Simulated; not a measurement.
The input, for the program:

```yaml
crystal:
  periodic: [false, false, false]
  atoms:
    - {symbol: B, position_ang: [0.000000, -1.358854, -0.090412]}
    - {symbol: Si, position_ang: [0.000000, 0.218790, 1.056852]}
    - {symbol: Si, position_ang: [0.000000, 0.293674, -1.113422]}
    - {symbol: H, position_ang: [0.000000, 0.295418, 2.546020]}
basis:
  gaussian: {orbitals: cc-pVDZ}
total_charge: 1
magnetization: {spin_polarized: true, initial_magnetization: 3}
correlation: {method: ccsd_t, electrons: outside_noble_gas}
output: {forces: true}
```

```sh
$ dft run in.yaml --threads 1 --pin off --events-out ev --progress --plain --max-ram 2393MiB
```

Roughly how long does this take on 1 thread of Arm Neoverse V1, shared host, and how much host memory?

10 s wall and 0.18 GiB.

```
545 factors; integrals over basis functions are off by at most 1.2e-3 eV
mean field evaluation 1: about -16397.9339 eV, gradient 1.1e1 eV
mean field evaluation 2: about -16398.0448 eV, gradient 1.1e1 eV
mean field evaluation 4: about -16399.5171 eV, gradient 2.4e0 eV
mean field evaluation 8: about -16399.7123 eV, gradient 1.7e-1 eV
mean field evaluation 16: about -16397.9331 eV, gradient 1.1e1 eV
mean field evaluation 32: about -16399.4810 eV, gradient 1.5e0 eV
mean field evaluation 64: about -16398.4464 eV, gradient 8.6e-2 eV
mean field evaluation 96: about -16397.4744 eV, gradient 3.7e-2 eV
mean field evaluation 128: about -16397.3253 eV, gradient 3.1e-2 eV
mean field evaluation 160: about -16397.3284 eV, gradient 5.9e-1 eV
mean field -16399.71374376 eV, -602.6783639580 hartree, gradient 4.0e-6 eV, S^2 3.808235; 9 other end points of the search recorded, 0 dependent functions left out
determinant -16399.71374376 eV, -602.6783639580 hartree, with singles and doubles -16405.84789005 eV, -602.9037896762 hartree
determinant -16398.44724624 eV, -602.6318210327 hartree, with singles and doubles -16404.73033676 eV, -602.8627203505 hartree
determinant -16397.47459020 eV, -602.5960765822 hartree, with singles and doubles -16403.61547536 eV, -602.8217499495 hartree
determinant -16397.32538257 eV, -602.5905933032 hartree, with singles and doubles -16403.60629708 eV, -602.8214126540 hartree
determinant -16397.00722184 eV, -602.5789011120 hartree, with singles and doubles -16403.17599248 eV, -602.8055992515 hartree
11 core orbitals not correlated: weight in the atoms' cores, before any rotation towards them, 1.000 or more for the frozen orbitals, at most 0.000 for the correlated occupied ones
reference -16399.71374376 eV, -602.6783639580 hartree; 7, 4 occupied and 37, 40 virtual orbitals, 545 factors
second order -5.06016826 eV of doubles, -0.00000000 eV of singles
cycle   1  -6.13431770 eV  change   -1.7e-4 eV  update   1.3e-3
cycle   2  -6.13473980 eV  change   -4.2e-4 eV  update   9.1e-4
cycle   3  -6.13475668 eV  change   -1.7e-5 eV  update   3.8e-4
cycle   4  -6.13484989 eV  change   -9.3e-5 eV  update   1.8e-4
cycle   5  -6.13509251 eV  change   -2.4e-4 eV  update   6.2e-5
cycle   6  -6.13516629 eV  change   -7.4e-5 eV  update   3.0e-5
cycle   7  -6.13513147 eV  change    3.5e-5 eV  update   1.5e-5
cycle   8  -6.13511934 eV  change    1.2e-5 eV  update   5.2e-6
cycle   9  -6.13511814 eV  change    1.2e-6 eV  update   2.2e-6
cycle  10  -6.13511890 eV  change   -7.5e-7 eV  update   8.6e-7
cycle  11  -6.13511916 eV  change   -2.7e-7 eV  update   4.5e-7
perturbative correction -0.32287748 eV, -0.0118655284 hartree
the calculation of the forces begins
Total energy: -16406.17174040 eV, -602.9156909571 hartree
Atom 0 at     0.000000    -1.358854    -0.090412 Å, force     0.000000    -2.722212    -0.074468 eV/Å
Atom 1 at     0.000000     0.218790     1.056852 Å, force    -0.000000     1.168512     3.209778 eV/Å
Atom 2 at     0.000000     0.293674    -1.113422 Å, force     0.000000     1.517739    -3.156672 eV/Å
Atom 3 at     0.000000     0.295418     2.546020 Å, force     0.000000     0.035960     0.021362 eV/Å
Dipole moment:    -0.000000     0.173071     0.168359 e Å
```

Forces (eV/Å):
```
B    0.000 -2.722 -0.074
Si   0.000  1.169  3.210
Si   0.000  1.518 -3.157
H    0.000  0.036  0.021
```

For the same geometry and basis UCCSDT(Q) lies 83.7 meV lower.
